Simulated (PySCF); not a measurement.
# A workflow on H3PO (SMILES O=[PH3]), part 3 of 4

PySCF 2.14.0. The steps go on from the part before.

**4. The intrinsic reaction coordinate at HF/CRENBL (density fitting with aug-cc-pvtz-jkfit, core potential, path step 0.1 bohr*amu^0.5) (run 3)**

Contents of run.py:

```python
# O=[PH3]
import numpy
from pyscf import gto, scf
from pyscf.hessian import thermo

mol = gto.Mole()
mol.atom = [
    ('O', (-1.531633, -0.508460, 0.568121)),
    ('P', (0.029630, -0.031950, -0.017724)),
    ('H', (0.836615, 0.552706, 0.957891)),
    ('H', (-0.474791, -1.405112, -0.020837)),
    ('H', (-0.024891, 0.873966, -1.076633)),
]
mol.spin = 0
mol.verbose = 3
mol.max_memory = 1860
mol.ecp = {'O': 'crenbl', 'P': 'crenbl'}
mol.basis = 'crenbl'
mol.build()

hf = scf.RHF(mol)
hf = hf.density_fit(auxbasis='aug-cc-pvtz-jkfit')
hf.kernel()
modes = thermo.harmonic_analysis(mol, hf.Hessian().kernel())
print('lowest modes (1/cm)', numpy.round(modes['freq_wavenumber'][:3], 1))
w = numpy.sqrt(mol.atom_mass_list(isotope_avg=True))[:, None]
mode = modes['norm_mode'][0] * w
mode /= numpy.linalg.norm(mode)
scanner = hf.nuc_grad_method().as_scanner()
x_ts, e_ts, ds = mol.atom_coords() * w, hf.e_tot, 0.1  # mass-weighted, bohr amu^1/2
path = []
for sign in (1, -1):
    x, e_old = x_ts + sign * ds * mode, e_ts
    for k in range(1, 21):
        e, g = scanner(mol.set_geom_(x / w, unit='bohr', inplace=False))
        if e > e_old:
            break
        path.append((sign * k * ds, e, x / w, g))
        d1 = -g / w / numpy.linalg.norm(g / w)
        g2 = scanner(mol.set_geom_((x + 0.5 * ds * d1) / w, unit='bohr', inplace=False))[1] / w  # midpoint rule
        x, e_old = x - ds * g2 / numpy.linalg.norm(g2), e
path.sort(key=lambda p: p[0])
print('s (bohr amu^1/2)   E - E(TS) (kcal/mol)')
for s, e, x, g in path:
    print('%7.2f %10.3f' % (s, (e - e_ts) * 627.5095))
for s, e, x, g in (path[0], path[-1]):
    print('end at s = %.2f' % s)
    print(mol.set_geom_(x, unit='bohr', inplace=False).tostring())
```

Command:

```sh
$ OMP_NUM_THREADS=1 python run.py
```

Standard output:

```text
converged SCF energy = -23.5852966577566
lowest modes (1/cm) [  0. +2074.8j 668.9   +0.j  704.7   +0.j ]

WARN: Mole.unit (angstrom) is changed to bohr

converged SCF energy = -23.5861469447117
--------------- DFRHF_Scanner gradients ---------------
         x                y                z
0 O    -0.0067419893     0.0090726624     0.0042834694
1 P    -0.0117404006    -0.0036365219     0.0044079607
2 H     0.0018362320    -0.0018492159    -0.0009074444
3 H     0.0149264073    -0.0017900991    -0.0065995823
4 H     0.0017197505    -0.0017968256    -0.0011844033
----------------------------------------------

WARN: Mole.unit (angstrom) is changed to bohr

converged SCF energy = -23.587235389432
--------------- DFRHF_Scanner gradients ---------------
         x                y                z
0 O    -0.0105872462     0.0138233138     0.0066613853
1 P    -0.0176198538    -0.0056111981     0.0065779524
2 H     0.0027796683    -0.0027880890    -0.0013668121
3 H     0.0228257694    -0.0027050624    -0.0100889509
4 H     0.0026016623    -0.0027189643    -0.0017835748
----------------------------------------------

WARN: Mole.unit (angstrom) is changed to bohr

converged SCF energy = -23.5887835452147
--------------- DFRHF_Scanner gradients ---------------
         x                y                z
0 O    -0.0146653666     0.0186580735     0.0091509541
1 P    -0.0233671735    -0.0075808564     0.0087069095
2 H     0.0037000484    -0.0037485399    -0.0018268406
3 H     0.0308680238    -0.0036747460    -0.0136473199
4 H     0.0034644680    -0.0036539312    -0.0023837031
----------------------------------------------

WARN: Mole.unit (angstrom) is changed to bohr

converged SCF energy = -23.5907957529762
--------------- DFRHF_Scanner gradients ---------------
         x                y                z
0 O    -0.0189139647     0.0234926591     0.0117127904
1 P    -0.0289076021    -0.0095672902     0.0107367183
2 H     0.0045949673    -0.0046977519    -0.0022639894
3 H     0.0389314328    -0.0046460525    -0.0172149273
4 H     0.0042951666    -0.0045815645    -0.0029705920
----------------------------------------------

WARN: Mole.unit (angstrom) is changed to bohr

converged SCF energy = -23.5932690670928
--------------- DFRHF_Scanner gradients ---------------
         x                y                z
0 O    -0.0232292204     0.0282557201     0.0142915024
1 P    -0.0341908377    -0.0115289883     0.0126646008
2 H     0.0054511052    -0.0056276275    -0.0026790632
3 H     0.0468839374    -0.0056122596    -0.0207347248
4 H     0.0050850156    -0.0054868447    -0.0035423152
----------------------------------------------

WARN: Mole.unit (angstrom) is changed to bohr

converged SCF energy = -23.5961929627163
--------------- DFRHF_Scanner gradients ---------------
         x                y                z
0 O    -0.0275453187     0.0328728882     0.0168475856
1 P    -0.0391242487    -0.0134240410     0.0144535539
2 H     0.0062540884    -0.0065229453    -0.0030641339
3 H     0.0545950917    -0.0065679118    -0.0241506637
4 H     0.0058203874    -0.0063579901    -0.0040863419
----------------------------------------------

WARN: Mole.unit (angstrom) is changed to bohr

converged SCF energy = -23.5995500253395
--------------- DFRHF_Scanner gradients ---------------
         x                y                z
0 O    -0.0317593155     0.0372699184     0.0193256743
1 P    -0.0436886368    -0.0152331653     0.0161006893
2 H     0.0070019954    -0.0073713657    -0.0034152570
3 H     0.0619476184    -0.0074846874    -0.0274085920
4 H     0.0064983384    -0.0071807000    -0.0046025146
----------------------------------------------

WARN: Mole.unit (angstrom) is changed to bohr

converged SCF energy = -23.6033161225996
--------------- DFRHF_Scanner gradients ---------------
         x                y                z
0 O    -0.0358098650     0.0413807253     0.0216894111
1 P    -0.0478147018    -0.0169135513     0.0175822224
2 H     0.0076854841    -0.0081632009    -0.0037271771
3 H     0.0688292827    -0.0083577304    -0.0304602424
4 H     0.0071098000    -0.0079462427    -0.0050842139
----------------------------------------------

WARN: Mole.unit (angstrom) is changed to bohr

converged SCF energy = -23.6074614690572
--------------- DFRHF_Scanner gradients ---------------
         x                y                z
0 O    -0.0396059182     0.0451373811     0.0238894936
1 P    -0.0515049845    -0.0184500774     0.0189022614
2 H     0.0083064396    -0.0088906053    -0.0039998359
3 H     0.0751476037    -0.0091503096    -0.0332606482
4 H     0.0076568595    -0.0086463888    -0.0055312710
----------------------------------------------

WARN: Mole.unit (angstrom) is changed to bohr

converged SCF energy = -23.6119509900564
--------------- DFRHF_Scanner gradients ---------------
         x                y                z
0 O    -0.0430952474     0.0484814764     0.0258946163
1 P    -0.0547198718    -0.0198111777     0.0200485610
2 H     0.0088624163    -0.0095481434    -0.0042288253
3 H     0.0808173510    -0.0098467730    -0.0357712636
4 H     0.0081353518    -0.0092753823    -0.0059430884
----------------------------------------------

WARN: Mole.unit (angstrom) is changed to bohr

converged SCF energy = -23.6167453560342
[... 11 lines left out ...]
converged SCF energy = -23.6218013620592
[... 11 lines left out ...]
converged SCF energy = -23.6270727626613
[... 11 lines left out ...]
converged SCF energy = -23.6325106111629
[... 11 lines left out ...]
converged SCF energy = -23.6380641909589
[... 11 lines left out ...]
converged SCF energy = -23.6436810221101
[... 11 lines left out ...]
converged SCF energy = -23.6493091635231
[... 11 lines left out ...]
converged SCF energy = -23.6548954666827
[... 11 lines left out ...]
converged SCF energy = -23.6603925844473
[... 11 lines left out ...]
converged SCF energy = -23.6657512460493
[... 11 lines left out ...]
converged SCF energy = -23.6709387351456
[... 11 lines left out ...]
converged SCF energy = -23.6759159998414
[... 11 lines left out ...]
converged SCF energy = -23.6806771682501
[... 11 lines left out ...]
converged SCF energy = -23.6851984382724
[... 11 lines left out ...]
converged SCF energy = -23.6895036447453
[... 11 lines left out ...]
converged SCF energy = -23.6935824145653
[... 11 lines left out ...]
converged SCF energy = -23.697470231618
[... 11 lines left out ...]
converged SCF energy = -23.7011638214043
[... 11 lines left out ...]
converged SCF energy = -23.704688430633
[... 11 lines left out ...]
converged SCF energy = -23.7080443507809
[... 11 lines left out ...]
converged SCF energy = -23.7112434986418
[... 11 lines left out ...]
converged SCF energy = -23.7142874602121
[... 11 lines left out ...]
converged SCF energy = -23.7171823791002
[... 11 lines left out ...]
converged SCF energy = -23.7199293059697
[... 11 lines left out ...]
converged SCF energy = -23.7225341210745
[... 11 lines left out ...]
converged SCF energy = -23.7249967669862
[... 11 lines left out ...]
converged SCF energy = -23.7273245769519
[... 11 lines left out ...]
converged SCF energy = -23.7295165916459
[... 11 lines left out ...]
converged SCF energy = -23.731581511155
[... 11 lines left out ...]
converged SCF energy = -23.733517820348
[... 11 lines left out ...]
converged SCF energy = -23.5860696573625
[... 11 lines left out ...]
converged SCF energy = -23.58699440806
[... 11 lines left out ...]
converged SCF energy = -23.588235416451
[... 11 lines left out ...]
converged SCF energy = -23.589759505919
[... 11 lines left out ...]
converged SCF energy = -23.5915340411691
[... 11 lines left out ...]
converged SCF energy = -23.5935269734595
[... 11 lines left out ...]
converged SCF energy = -23.5957083569183
[... 11 lines left out ...]
converged SCF energy = -23.5980494114679
[... 11 lines left out ...]
converged SCF energy = -23.6005243640939
[... 11 lines left out ...]
converged SCF energy = -23.6031085297823
[... 11 lines left out ...]
converged SCF energy = -23.6057806920576
[... 11 lines left out ...]
converged SCF energy = -23.6085202343238
[... 11 lines left out ...]
converged SCF energy = -23.6113102395711
[... 11 lines left out ...]
converged SCF energy = -23.6141336992232
[... 11 lines left out ...]
converged SCF energy = -23.6169774466429
[... 11 lines left out ...]
converged SCF energy = -23.6198274693135
[... 11 lines left out ...]
converged SCF energy = -23.6226737262306
[... 11 lines left out ...]
converged SCF energy = -23.6255045944717
[... 11 lines left out ...]
converged SCF energy = -23.6283125691822
[... 11 lines left out ...]
converged SCF energy = -23.6310878902808
[... 11 lines left out ...]
converged SCF energy = -23.6338250836999
[... 11 lines left out ...]
converged SCF energy = -23.6365158274614
[... 11 lines left out ...]
converged SCF energy = -23.6391562711436
[... 11 lines left out ...]
converged SCF energy = -23.6417392060657
[... 11 lines left out ...]
converged SCF energy = -23.6442620917761
[... 11 lines left out ...]
converged SCF energy = -23.6467185955729
[... 11 lines left out ...]
converged SCF energy = -23.6491072584846
[... 9 lines left out ...]
WARN: Mole.unit (angstrom) is changed to bohr

converged SCF energy = -23.6514224571702
--------------- DFRHF_Scanner gradients ---------------
         x                y                z
0 O    -0.0155894423    -0.0325662942     0.0014599736
1 P     0.0631875594     0.0330034251    -0.0215479665
2 H    -0.0041985421     0.0035453928     0.0038487918
3 H    -0.0381370073    -0.0079263869     0.0148990684
4 H    -0.0052625676     0.0039438633     0.0013401328
----------------------------------------------

WARN: Mole.unit (angstrom) is changed to bohr

converged SCF energy = -23.6536636613684
--------------- DFRHF_Scanner gradients ---------------
         x                y                z
0 O    -0.0165584616    -0.0321322945     0.0019387646
1 P     0.0620065586     0.0334011765    -0.0209849673
2 H    -0.0038230896     0.0032555825     0.0036565305
3 H    -0.0367291513    -0.0081817055     0.0142625664
4 H    -0.0048958561     0.0036572410     0.0011271058
----------------------------------------------

WARN: Mole.unit (angstrom) is changed to bohr

converged SCF energy = -23.6558258435472
--------------- DFRHF_Scanner gradients ---------------
         x                y                z
0 O    -0.0174910968    -0.0316640574     0.0024075545
1 P     0.0606333934     0.0339884310    -0.0203106825
2 H    -0.0034264255     0.0029555654     0.0034521676
3 H    -0.0352090020    -0.0086399522     0.0135464810
4 H    -0.0045068691     0.0033600132     0.0009044795
----------------------------------------------

WARN: Mole.unit (angstrom) is changed to bohr

converged SCF energy = -23.6579093148973
--------------- DFRHF_Scanner gradients ---------------
         x                y                z
0 O    -0.0183042319    -0.0311453525     0.0028337144
1 P     0.0591689266     0.0342054052    -0.0196561894
2 H    -0.0030342131     0.0026558364     0.0032288152
3 H    -0.0337228621    -0.0087734732     0.0128960497
4 H    -0.0041076195     0.0030575841     0.0006976100
----------------------------------------------

WARN: Mole.unit (angstrom) is changed to bohr

converged SCF energy = -23.6599095692607
--------------- DFRHF_Scanner gradients ---------------
         x                y                z
0 O    -0.0190755491    -0.0305944681     0.0032472480
1 P     0.0575123299     0.0346135682    -0.0188901603
2 H    -0.0026235921     0.0023480759     0.0029937549
3 H    -0.0321250907    -0.0091136026     0.0121657343
4 H    -0.0036880980     0.0027464267     0.0004834232
----------------------------------------------

WARN: Mole.unit (angstrom) is changed to bohr

converged SCF energy = -23.6618277287188
--------------- DFRHF_Scanner gradients ---------------
         x                y                z
0 O    -0.0197188059    -0.0299913209     0.0036148106
1 P     0.0557955852     0.0346278238    -0.0181608458
2 H    -0.0022238776     0.0020454752     0.0027450881
3 H    -0.0305868103    -0.0091174117     0.0115136940
4 H    -0.0032660914     0.0024354336     0.0002872531
----------------------------------------------

WARN: Mole.unit (angstrom) is changed to bohr

converged SCF energy = -23.6636597598245
--------------- DFRHF_Scanner gradients ---------------
         x                y                z
0 O    -0.0203153241    -0.0293573198     0.0039674542
1 P     0.0538856749     0.0348363734    -0.0173190677
2 H    -0.0018084811     0.0017368442     0.0024852584
3 H    -0.0289359810    -0.0093333687     0.0107805067
4 H    -0.0028258887     0.0021174708     0.0000858484
----------------------------------------------

WARN: Mole.unit (angstrom) is changed to bohr

converged SCF energy = -23.6654076125657
--------------- DFRHF_Scanner gradients ---------------
         x                y                z
0 O    -0.0207742159    -0.0286681201     0.0042705402
1 P     0.0519491341     0.0346274704    -0.0165319148
2 H    -0.0014111315     0.0014389086     0.0022185965
3 H    -0.0273714218    -0.0092042223     0.0101383214
4 H    -0.0023923649     0.0018059635    -0.0000955434
----------------------------------------------

WARN: Mole.unit (angstrom) is changed to bohr

converged SCF energy = -23.6670676920017
--------------- DFRHF_Scanner gradients ---------------
         x                y                z
0 O    -0.0211816983    -0.0279489142     0.0045565959
1 P     0.0498169993     0.0346182068    -0.0156304274
2 H    -0.0010007433     0.0011368229     0.0019414831
3 H    -0.0256917650    -0.0092952975     0.0094126356
4 H    -0.0019427926     0.0014891820    -0.0002802871
----------------------------------------------

WARN: Mole.unit (angstrom) is changed to bohr

converged SCF energy = -23.6686428278167
--------------- DFRHF_Scanner gradients ---------------
         x                y                z
0 O    -0.0214404949    -0.0271706222     0.0047890251
1 P     0.0476953066     0.0341672865    -0.0148030852
2 H    -0.0006166285     0.0008518215     0.0016658629
3 H    -0.0241273613    -0.0090347374     0.0087912567
4 H    -0.0015108220     0.0011862517    -0.0004430595
----------------------------------------------

WARN: Mole.unit (angstrom) is changed to bohr

converged SCF energy = -23.6701298335018
--------------- DFRHF_Scanner gradients ---------------
         x                y                z
0 O    -0.0216433116    -0.0263628750     0.0050024019
1 P     0.0453735911     0.0339245951    -0.0138581786
2 H    -0.0002219925     0.0005644816     0.0013806738
3 H    -0.0224432965    -0.0090059375     0.0080826238
4 H    -0.0010649905     0.0008797358    -0.0006075209
----------------------------------------------

WARN: Mole.unit (angstrom) is changed to bohr

converged SCF energy = -23.6715324832001
--------------- DFRHF_Scanner gradients ---------------
         x                y                z
0 O    -0.0216846344    -0.0254914550     0.0051574533
1 P     0.0431047501     0.0332145007    -0.0130094500
2 H     0.0001365687     0.0003016085     0.0011069829
3 H    -0.0209068240    -0.0086203401     0.0074928082
4 H    -0.0006498604     0.0005956858    -0.0007477945
----------------------------------------------

WARN: Mole.unit (angstrom) is changed to bohr

converged SCF energy = -23.6728479624611
--------------- DFRHF_Scanner gradients ---------------
         x                y                z
0 O    -0.0216654822    -0.0245909688     0.0052914876
1 P     0.0406283981     0.0327258895    -0.0120378954
2 H     0.0005033694     0.0000381862     0.0008247748
3 H    -0.0192432725    -0.0084828944     0.0068100103
4 H    -0.0002230127     0.0003097874    -0.0008883772
----------------------------------------------
s (bohr amu^1/2)   E - E(TS) (kcal/mol)
  -2.00    -54.114
  -1.90    -52.301
  -1.80    -50.270
[... 36 lines of this table left out ...]
   2.00    -91.795
end at s = -2.00

WARN: Mole.unit (angstrom) is changed to bohr

O          -1.52411508       -0.46532022        0.57174793
P          -0.01034692       -0.05053391       -0.00372871
H           0.94181909        0.46131737        0.88110341
H           0.41132676       -1.33126499       -0.38443924
H           0.09287099        0.77783726       -1.12385647
end at s = 2.00

WARN: Mole.unit (angstrom) is changed to bohr

O          -1.50151185       -0.53154461        0.55172707
P           0.05238646       -0.02676284       -0.02654305
H           0.68286015        0.68506796        1.01497634
H          -1.36497895       -1.45521821        0.34814968
H          -0.15829081        0.99871918       -0.97150909
```

Wall time 45 s (1 thread of Arm Neoverse V1, shared host); peak memory 0.24 GiB.

Steps, from the record of the run:

```
step  energy from the first frame kept (eV)  largest force (eV/Å)
   0                                 0.0000                2.8771
   2                                 0.1667                3.3210
   4                                 0.3707                3.6569
   6                                 0.6102                3.8678
   8                                 0.8810                3.9357
  10                                 1.1761                3.8398
  12                                 1.4845                3.5543
  14                                 1.7892                3.0488
  16                                 2.0633                2.2912
  18                                 2.2666                1.3523
  20                                 2.3235                0.8443
  22                                 2.1297                2.6519
  24                                 1.7435                4.2519
  26                                 1.2098                5.2760
  28                                 0.6047                5.5154
  30                                 0.0162                4.9679
  32                                -0.4890                4.0434
  34                                -0.9022                3.2598
  36                                -1.2422                2.6010
  38                                -1.5182                2.0347
  39                                -1.6340                1.8745
```

(Continued in part 4 of 4.)
